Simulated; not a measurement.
Relaxed structures of C$_{3}$H$_{6}$N (charge +1), singlet (PBE0-D4/def2-TZVP; forces vanish, vibrations not checked; lower isomers may exist, and structures with a doubtful reference or unclear bonds are left out; Å). Basis: def2-TZVPP; cores frozen in the correlated methods.

(1) Rank them by CCSD(T) energy, lowest first, and give each one's height above the lowest. Links in brackets join atoms within 1.22 times the sum of their covalent radii (1.1 for two metals). (To be estimated.)
A.
C₃H₆N ([CH3][CH][C][NH2]), total charge +1
```
10
angstrom
C -0.6197 0.6123 -0.1422
N -1.7230 1.1134 0.1812
C 0.5100 0.1059 -0.4798
C 1.1804 -1.0628 0.1694
H -2.5970 0.7915 -0.2316
H -1.7879 1.8649 0.8659
H 0.9993 0.5992 -1.3229
H 1.3393 -1.8363 -0.5851
H 2.1601 -0.7447 0.5326
H 0.5997 -1.4702 0.9937
```
B.
C₃H₆N ([CH2][N][CH][CH3]), total charge +1
```
10
angstrom
C -1.6907 1.0837 0.1853
N -0.5965 0.6047 -0.1515
C 0.5041 0.1206 -0.4879
C 1.1380 -1.0355 0.1740
H -2.6082 0.7088 -0.2678
H -1.7272 1.8782 0.9303
H 1.0026 0.6074 -1.3294
H 1.3072 -1.8129 -0.5784
H 2.1273 -0.7287 0.5292
H 0.5433 -1.4262 0.9962
```
C.
C₃H₆N ([CH2][C][CH][NH3]), total charge +1
```
10
angstrom
C -1.7420 1.0899 0.2175
N 1.1584 -1.0140 0.1378
C 0.5476 0.1474 -0.5468
C -0.5998 0.6043 -0.1487
H -2.6689 0.7257 -0.2161
H -1.8011 1.8781 0.9627
H 1.1407 0.5370 -1.3639
H 1.2993 -1.7994 -0.5049
H 2.0700 -0.7773 0.5412
H 0.5532 -1.3352 0.8975
```
D.
C₃H₆N ([CH2][C][NH][CH3]), total charge +1
```
10
angstrom
C -1.7143 1.0913 0.1957
N 0.5148 0.1104 -0.4868
C -0.5848 0.5992 -0.1548
C 1.1665 -1.0427 0.1600
H -2.6353 0.7236 -0.2502
H -1.7606 1.8847 0.9379
H 1.0117 0.5372 -1.2696
H 1.3015 -1.8233 -0.5883
H 2.1345 -0.7189 0.5416
H 0.5329 -1.3937 0.9702
```

T1 diagnostic: at most 0.017.

## Answers

(1) By the calculation: B (0.0 kJ/mol), A (18.6 kJ/mol), D (35.6 kJ/mol), C (42.8 kJ/mol). Heights count from the lowest.

For scale, one of the runs: CCSD(T)/def2-TZVPP, 208 basis functions, launched by `dft run in.yaml --threads 2 --pin off --events-out ev --progress --plain --max-ram 4352MiB`. The run took 44 s on 2 CPU threads of an Intel Xeon Platinum 8488C (shared host), with 3 GiB of host memory at its peak.
